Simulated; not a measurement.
System: chalcopyrite CdSnP₂. Method: revPBE (plane waves, PAW).

Settings: plane-wave cutoff 520 eV, 8×8×8 k mesh, Fermi–Dirac smearing 0.01 eV, scalar-relativistic PAW data made under PBE.

Results at a series of volumes:

```json
[
 {"V (Å³/atom)": "25.715", "E − E_lowest (meV/atom)": "7.69", "P (GPa)": "2.388"},
 {"V (Å³/atom)": "26.251", "E − E_lowest (meV/atom)": "1.85", "P (GPa)": "1.127"},
 {"V (Å³/atom)": "26.787", "E − E_lowest (meV/atom)": "0.00", "P (GPa)": "0.003"},
 {"V (Å³/atom)": "27.322", "E − E_lowest (meV/atom)": "1.70", "P (GPa)": "-0.998"},
 {"V (Å³/atom)": "27.858", "E − E_lowest (meV/atom)": "6.56", "P (GPa)": "-1.891"}
]
```

Estimate the bulk modulus and its pressure derivative from these points.

V0 = 26.788 Å³/atom, B0 = 53.0 GPa, B′ = 4.7 (fit to the energies at full precision).

Shape and atoms are relaxed at each volume.

Note: the relaxation could not lower the start's symmetry, so the cell can be a saddle point above a distorted one; the bulk modulus comes from volumes at which shape and atoms were relaxed.

Spin–orbit coupling is not included.

Static lattice: no zero-point or thermal effects.

Computing time: very roughly 21 core-minutes.
